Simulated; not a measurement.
Consider the substitution at a C–N bond: `NCOC=O` + H₂S → `O=COCS` + NH₃.

Gas-phase electronic energies from the program, PBE0-D4/def2-TZVP geometries. CCSD(T)/CBS adds triple-zeta CCSD(T) − MP2 to the extrapolated MP2 energy (def2 sets, frozen cores). This one scheme is used for every species. DFT in def2-TZVPP. One conformer a species, not always the lowest.

`NCOC=O`:

Z-matrix (Å, degrees):
```
C
O 1 1.464
N 1 1.406 2 111.1
H 1 1.090 2 107.4 3 121.5
H 1 1.090 2 107.4 3 -121.5
C 2 1.326 1 115.7 3 179.8
H 3 1.010 1 112.7 2 -62.2
H 3 1.010 1 112.7 2 62.2
O 6 1.198 2 125.9 1 -0.0
H 6 1.101 2 109.7 1 180.0
```

H₂S:

```xyz
3

S    -0.281    0.213   -0.509
H    -0.718   -0.198    0.691
H     0.999   -0.016   -0.181
```

`O=COCS`:

```xyz
9

O     1.700   -0.209   -1.338
C     1.278   -0.925   -0.479
O     0.247   -0.655    0.323
C    -0.380    0.613    0.096
S    -1.549    0.973    1.394
H     1.684   -1.914   -0.223
H     0.371    1.403    0.111
H    -0.857    0.609   -0.884
H    -2.493    0.104    1.000
```

NH₃:

```xyz
4

N    -0.043   -0.248   -0.127
H    -0.620   -0.145    0.698
H     0.920   -0.137    0.168
H    -0.257    0.530   -0.739
```

```json
{"level": "LDA (SPW92)", "ΔE (kJ/mol)": "14.2"}
{"level": "ωB97M-V", "ΔE (kJ/mol)": "8.9"}
{"level": "B2PLYP", "ΔE (kJ/mol)": "9.8"}
{"level": "HF/def2-TZVPP", "ΔE (kJ/mol)": "18.6"}
```

(1) What does CCSD(T)/CBS give? (Best estimate.)

(2) What do rigid-rotor, harmonic-oscillator terms from PBE0-D4/def2-TZVP frequencies (298.15 K, 1 bar) make of the CCSD(T)/CBS value? (Estimate.)

Largest T1 diagnostic among the species: 0.015.

Results:

(1) The program gave: +5.5 kJ/mol. The listed levels differ from it by 8.7, 3.4, 4.3, 13.1 kJ/mol.

(2) The calculation gave: ΔZPE = +2.4 kJ/mol, ΔH = +8.8 kJ/mol, ΔS = 3 J/(mol·K), ΔG = +7.9 kJ/mol. Modes under 50 cm⁻¹ make the entropy rough.

At CCSD(T), def2-SVP lies +22.0 kJ/mol from the extrapolated value and def2-TZVPP +4.0 kJ/mol. From BLYP to BHLYP (50 % exact exchange), in def2-TZVPP and without D4, ΔE moves by +4.0 kJ/mol. In def2-TZVPP, CCSD(T) changes the Hartree–Fock value by −9.2 kJ/mol (the triples alone add −1.9 kJ/mol) and MP2 changes it by −13.0 kJ/mol.

CCSD(T)/CBS has its own doubt, a few kJ/mol and more with outer-core shells, so smaller differences from it don't rank the levels.

Wall times of runs on species here (3 to 10 atoms): PBE0-D4/def2-TZVPP single point (4 runs), 0.25 to 4 s each; CCSD(T)/def2-SVP single point (4 runs), 0.15 to 6 s each; B97M-V/def2-TZVPP single point (4 runs), 0.55 to 14 s each; PBE0-D4/def2-TZVP relaxation (4 runs), 0.6 to 76 s each; PBE0-D4/def2-TZVP vibrational analysis (4 runs), 2.9 s to 3 min each; CCSD(T)/def2-TZVPP single point (4 runs), 0.3 s to 2.9 min each. They ran on 2 to 4 threads of various AMD EPYC and Arm Neoverse processors (where recorded). Some hosts were shared, so the times are rough. The program was a development build.
